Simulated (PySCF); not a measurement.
# One shape, several levels: doublet [C4H6]+

Wanted: a comparison of 6 runs (UHF/STO-3G, UHF/3-21G, UB3LYP/6-31G*, U-wB97M-V/cc-pVDZ, UB2PLYP/cc-pVDZ, USCS-MP2/cc-pVDZ) of doublet [C4H6]+. 

Program for the calculation: PySCF 2.14.0.

1 further run of the same task is left out (set aside as unsound or not needed).

## 1. Starting point

[C4H6]+: 10 atoms, total charge +1, spin state doublet. SMILES of the parent species: `C1C2CC12`. Geometry: relaxed at PBE0-D4/def2-TZVP. That shape belongs to the parent species and isn't relaxed for this state.

Bond lengths: C1–C2 1.489 Å, C2–C3 1.489 Å, C1–C4 1.489 Å, C2–C4 1.478 Å, C3–C4 1.489 Å, C1–H5 1.086 Å, C1–H6 1.091 Å, C2–H7 1.078 Å, C3–H8 1.091 Å, C3–H9 1.086 Å, C4–H10 1.078 Å. Some angles: C1–C2–C3 98.3°, C1–C2–C4 60.3°, C3–C2–C4 60.3°, C2–C1–C4 59.5°, C2–C3–C4 59.5°, C1–C4–C2 60.3°, C1–C4–C3 98.3°, C2–C4–C3 60.3°, C1–C2–H7 130.1°, C3–C2–H7 130.1°.

## 2. A single-point energy at UHF/STO-3G (run 1)

calc.py

```python
from pyscf import gto, scf

mol = gto.M(
    atom='''
C     -0.945543     1.750340    -0.956693
C     -0.907220    -1.046096    -0.642110
C      0.442801    -1.160915     1.824606
C      1.440519     0.420936    -0.278451
H     -1.098195     2.469211    -2.872951
H     -1.887950     2.905567     0.467008
H     -1.324301    -2.523389    -1.980244
H     -0.390625    -0.234175     3.466608
H      1.458812    -2.892736     2.249624
H      3.211703     0.311238    -1.277398
''',
    max_memory=1860,
    verbose=4,
    charge=1,
    basis='sto-3g',
    spin=1,
    unit='bohr',
)

hf = scf.UHF(mol)
hf.conv_tol = 1e-10
hf.kernel()
if not hf.converged:
    hf = hf.newton().run(hf.mo_coeff, hf.mo_occ)

energy = hf.e_tot
print('Final energy', energy)
```

The run is started by

```
OMP_NUM_THREADS=1 python calc.py
```

Output:

```text
PySCF version 2.14.0

[... 94 lines left out ...]
converged SCF energy = -152.73579048049  <S^2> = 0.79623946  2S+1 = 2.045717
Final energy -152.73579048049
```

Wall time 0.56 s (1 thread of Arm Neoverse V2, shared host); peak memory 0.1 GiB.

## 3. The energy at UHF/3-21G (run 2)

run.py

```python
from pyscf import gto

mol = gto.M(
    atom='''
C     -0.500360     0.926240    -0.506260
C     -0.480080    -0.553570    -0.339790
C      0.234320    -0.614330     0.965540
C      0.762290     0.222750    -0.147350
H     -0.581140     1.306650    -1.520300
H     -0.999060     1.537560     0.247130
H     -0.700790    -1.335320    -1.047900
H     -0.206710    -0.123920     1.834450
H      0.771970    -1.530770     1.190450
H      1.699560     0.164700    -0.675970
''',
    verbose=3,
    charge=1,
    max_memory=1860,
    spin=1,
    basis='3-21g',
)

mf = mol.UHF()
mf.conv_tol = 1e-10
mf.kernel()
if not mf.converged:
    mf = mf.newton().run(mf.mo_coeff, mf.mo_occ)

e_final = mf.e_tot
print('E = %.10f Eh' % e_final)
```

The run is started by

```
OMP_NUM_THREADS=1 python run.py
```

Output:

```text
converged SCF energy = -153.67668488961  <S^2> = 0.78994341  2S+1 = 2.0395523
E = -153.6766848896 Eh
```

It took 0.76 s on 1 thread of Arm Neoverse V2, shared host; peak memory 0.12 GiB.

Runs 3 to 4 aren't shown in full; the table further down has their settings and results.

## 4. A single-point energy at UB2PLYP/cc-pVDZ (run 5)

job.py

```python
from pyscf import gto, dft, mp

mol = gto.Mole()
mol.atom = '''
C   -0.500360   0.926240  -0.506260
C   -0.480080  -0.553570  -0.339790
C    0.234320  -0.614330   0.965540
C    0.762290   0.222750  -0.147350
H   -0.581140   1.306650  -1.520300
H   -0.999060   1.537560   0.247130
H   -0.700790  -1.335320  -1.047900
H   -0.206710  -0.123920   1.834450
H    0.771970  -1.530770   1.190450
H    1.699560   0.164700  -0.675970
'''
mol.charge = 1
mol.verbose = 3
mol.max_memory = 1860
mol.spin = 1
mol.basis = 'cc-pvdz'
mol.build()

calc0 = dft.UKS(mol)
calc0.xc = '0.53*HF + 0.47*B88, 0.73*LYP'
calc0.conv_tol = 1e-10
calc0.grids.level = 5
calc0.kernel()
if not calc0.converged:
    calc0 = calc0.newton().run(calc0.mo_coeff, calc0.mo_occ)

pt = mp.MP2(calc0, frozen=4).run()
e_final = calc0.e_tot + 0.27 * pt.e_corr
print('PT2 part  %.8f' % (0.27 * pt.e_corr))
print('E(%s) = %.9f' % ('B2PLYP', e_final))
```

The run is started by

```
OMP_NUM_THREADS=1 python job.py
```

Output:

```text
WARN: HOMO -0.26371433193251 >= LUMO -0.263714331932511

converged SCF energy = -155.262181894336  <S^2> = 0.76672113  2S+1 = 2.0166518
E(UMP2) = -155.886304379567  E_corr = -0.624122485230445
E(SCS-UMP2) = -155.877861671939  E_corr = -0.61567977760283
PT2 part  -0.16851307
E(B2PLYP) = -155.430694965
```

It took 33 s on 1 thread of Arm Neoverse V2, shared host; peak memory 0.45 GiB.

## 5. A single-point energy at USCS-MP2/cc-pVDZ (run 6)

job.py

```python
from pyscf import gto, scf, mp

mol = gto.M(
    atom=[
    ('C', (-0.500360, 0.926240, -0.506260)),
    ('C', (-0.480080, -0.553570, -0.339790)),
    ('C', (0.234320, -0.614330, 0.965540)),
    ('C', (0.762290, 0.222750, -0.147350)),
    ('H', (-0.581140, 1.306650, -1.520300)),
    ('H', (-0.999060, 1.537560, 0.247130)),
    ('H', (-0.700790, -1.335320, -1.047900)),
    ('H', (-0.206710, -0.123920, 1.834450)),
    ('H', (0.771970, -1.530770, 1.190450)),
    ('H', (1.699560, 0.164700, -0.675970)),
],
    verbose=4,
    charge=1,
    spin=1,
    max_memory=1860,
    basis='cc-pvdz',
)

mf = scf.UHF(mol)
mf.conv_tol = 1e-10
mf.kernel()
if not mf.converged:
    mf = mf.newton().run(mf.mo_coeff, mf.mo_occ)

pt = mp.MP2(mf, frozen=4).run()
energy = mf.e_tot + 1.2 * pt.e_corr_os + pt.e_corr_ss / 3
print('Final energy', energy)
```

The run is started by

```
OMP_NUM_THREADS=1 python job.py
```

Output:

```text
PySCF version 2.14.0

[... 102 lines left out ...]
converged SCF energy = -154.583076734498  <S^2> = 0.78946142  2S+1 = 2.0390796
[... 1 line left out ...]
******** <class 'pyscf.mp.ump2.UMP2'> ********
nocc = (np.int64(11), np.int64(10)), nmo = (82, 82)
frozen orbitals 4
E(UMP2) = -155.087664172182  E_corr = -0.504587437684106
E(SCS-UMP2) = -155.081923553176  E_corr = -0.498846818678181
E_corr(same-spin) = -0.123067046010862
E_corr(oppo-spin) = -0.381520391673244
Final energy -155.08192355317627
```

It took 2.6 s on 1 thread of Arm Neoverse V2, shared host; peak memory 0.2 GiB.

## 6. Overview of the runs

```
run                                level  integration grid  nlc grid  energy (Eh)  HOMO energy (eV)  LUMO energy (eV)   ⟨S²⟩  wall time
  1                           UHF/STO-3G                 –         –  -152.735790            -18.48             -5.90  0.796     0.56 s
  2                            UHF/3-21G                 –         –  -153.676685            -18.56             -7.07  0.790     0.76 s
  3  UB3LYP/6-31G* (spherical functions)                 5         –  -155.609926            -14.79            -11.69  0.757       23 s
  4                    U-wB97M-V/cc-pVDZ                 5         1  -155.531312            -17.18             -9.38  0.756    2.3 min
  5                      UB2PLYP/cc-pVDZ                 5         –  -155.430695            -16.34             -9.81  0.767       33 s
  6                     USCS-MP2/cc-pVDZ                 –         –  -155.081924            -18.54             -6.74  0.789      2.6 s
```

## 7. Summary of results

| quantity | value |
| --- | --- |
| run 6: total energy | -155.08192 Eh |
| run 6: HOMO energy (Hartree–Fock orbitals) (highest over α and β) | -18.54 eV |
| run 6: LUMO energy (Hartree–Fock orbitals) (lowest over α and β) | -6.74 eV |
| run 6: correlation energy (4 core orbitals frozen) | -498.8 mEh |
| run 6: ⟨S²⟩ of the reference determinant | 0.789 |

**Reading.** Totals of different functionals can't be ranked against each other. In run 1 the basis is minimal, so the values are rough. All runs together took 3.3 min, the longest 2.3 min.
